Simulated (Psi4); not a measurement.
**r2SCAN/def2-TZVPD (sweep point 4) run of [PH2]− (phosphanide)**

Aim: the energy change on altering one bond length of [PH2]− (phosphanide) at r2SCAN/def2-TZVPD (sweep point 4), from 2 runs. 

The calculation is run with Psi4 1.11.

### 1 The system as given

The species is [PH2]− (3 atoms), meant as a singlet with charge -1. SMILES: `[PH2-]`. The shape is that of a GFN2-xTB optimisation.

Bond lengths: P1–H2 1.345 Å, P1–H3 1.345 Å. Angles: H2–P1–H3 91.0°.

### 2 A single-point energy at r2SCAN/def2-TZVPD (sweep point 4)

The input, calc.in:

```
memory 1600 MB

molecule molecule1 {
  -1 1
  P      0.498920    -0.293580     0.245050
  H      0.105590     0.990220     0.165130
  H     -0.604500    -0.696650    -0.410180
  units angstrom
  symmetry c1
}

set {
  reference            rks
  puream               true
  scf_type             pk
  dft_radial_points    99
  dft_spherical_points 590
}

e = energy("r2scan/def2-TZVPD")
print_variables()
```

Run with:

```bash
$ psi4 -n 1 calc.in calc.out
```

calc.out:

```text
[...]
  Running in c1 symmetry.
[...]
  Nuclear repulsion =   12.078193179372084
[...]
  Multiplicity = 1
[...]
  Nalpha       = 9
  Nbeta        = 9
[...]
    Number of basis functions: 61
[...]
   @RKS iter   1:  -342.33214390848934   -1.09941e-01   9.53665e-03 DIIS/ADIIS
[...]
   @RKS iter   7:  -342.51279470553999   -1.62119e-07   6.11820e-07 DIIS
[...]
    Orbital Energies [Eh]
    ---------------------
    Doubly Occupied:
       1A    -76.447539     2A     -6.165149     3A     -4.310303
       4A     -4.307536     5A     -4.303930     6A     -0.323705
       7A     -0.105011     8A     -0.014661     9A      0.076577
[...]
  @RKS Final Energy:  -342.51279470553999
   => Energetics <=
    Nuclear Repulsion Energy =             12.0781931793720840
    One-Electron Energy =                -502.0134242549296459
    Two-Electron Energy =                 171.5847214973932751
    DFT Exchange-Correlation Energy =     -24.1622851273757178
    Empirical Dispersion Energy =           0.0000000000000000
    VV10 Nonlocal Energy =                  0.0000000000000000
    Total Energy =                       -342.5127947055399886
[...]
 Multipole Moments:
 ------------------------------------------------------------------------------------
     Multipole            Electronic (a.u.)      Nuclear  (a.u.)        Total (a.u.)
 ------------------------------------------------------------------------------------
 L = 1.  Multiply by 2.5417464519 to convert [e a0] to [Debye]
 Dipole X            :          1.3776545           -1.5127552           -0.1351007
 Dipole Y            :         -0.7317140            0.8035019            0.0717879
 Dipole Z            :          0.0000000            0.0000000            0.0000000
 Magnitude           :                                                    0.1529892
[...]
```

It took 7.2 s on 1 thread of Intel Xeon Platinum 8488C (Sapphire Rapids), shared host; peak memory 0.96 GiB.

### 3 The distorted shape

The input, calc.dat:

```
memory 1600 mb

molecule m {
  -1 1
  P      1.050656    -0.092036     0.572680
  H      0.657326     1.191764     0.492760
  H     -0.604500    -0.696650    -0.410180
  units angstrom
  symmetry c1
}

set basis def2-TZVPD
set puream true
set scf_type pk
set dft_radial_points 99
set dft_spherical_points 590

e, wfn = energy("r2scan", return_wfn=True)
```

Run with:

```bash
$ psi4 -i calc.dat -o calc.out -n 1
```

calc.out:

```text
[...]
  Running in c1 symmetry.
[...]
  Nuclear repulsion =   10.051782345975223
[...]
  Multiplicity = 1
[...]
  Nalpha       = 9
  Nbeta        = 9
[...]
    Number of basis functions: 61
[...]
   @RKS iter   1:  -342.28395615991423   -2.14656e-01   9.31374e-03 DIIS/ADIIS
[...]
   @RKS iter   9:  -342.46738287113141   -9.53065e-09   4.78815e-07 DIIS
[...]
    Orbital Energies [Eh]
    ---------------------
    Doubly Occupied:
       1A    -76.496978     2A     -6.207702     3A     -4.355444
       4A     -4.350167     5A     -4.345035     6A     -0.309996
       7A     -0.077978     8A     -0.028150     9A      0.063276
[...]
  @RKS Final Energy:  -342.46738287113141
   => Energetics <=
    Nuclear Repulsion Energy =             10.0517823459752229
    One-Electron Energy =                -497.5366455463852162
    Two-Electron Energy =                 169.0513008538244151
    DFT Exchange-Correlation Energy =     -24.0338205245457566
    Empirical Dispersion Energy =           0.0000000000000000
    VV10 Nonlocal Energy =                  0.0000000000000000
    Total Energy =                       -342.4673828711314059
[...]
 Multipole Moments:
 ------------------------------------------------------------------------------------
     Multipole            Electronic (a.u.)      Nuclear  (a.u.)        Total (a.u.)
 ------------------------------------------------------------------------------------
 L = 1.  Multiply by 2.5417464519 to convert [e a0] to [Debye]
 Dipole X            :          2.6778508           -2.0953379            0.5825129
 Dipole Y            :         -0.3063610            0.6196306            0.3132696
 Dipole Z            :          0.0000000            0.0000000            0.0000000
 Magnitude           :                                                    0.6614069
[...]
```

It took 8.4 s on 1 thread of Intel Xeon Platinum 8488C (Sapphire Rapids), shared host; peak memory 0.95 GiB.

### 4 What came out

Level: r2SCAN/def2-TZVPD (sweep point 4).

```
                                                              quantity          value
                                             first shape: total energy  -342.51279 Eh
                                              first shape: HOMO energy        2.08 eV
                                              first shape: LUMO energy        5.38 eV
    first shape: HOMO–LUMO gap (to an unbound level, set by the basis)        3.29 eV
                                         distorted shape: total energy  -342.46738 Eh
                                          distorted shape: HOMO energy        1.72 eV
                                          distorted shape: LUMO energy        3.69 eV
distorted shape: HOMO–LUMO gap (to an unbound level, set by the basis)        1.97 eV
     energy change with the P1–H3 bond stretched from 1.345 to 2.018 Å       1.236 eV
```

**Reading.** With the P1–H3 bond stretched from 1.345 to 2.018 Å the energy rises by 1.24 eV (119 kJ/mol). The first shape isn't relaxed at this level, so the change isn't measured from a minimum. The HOMO (first shape) lies at positive energy, 2.08 eV, as semi-local functionals often give for anions; only total energies tell whether the electron is bound. The HOMO (distorted shape) lies at positive energy, 1.72 eV, as semi-local functionals often give for anions; only total energies tell whether the electron is bound.
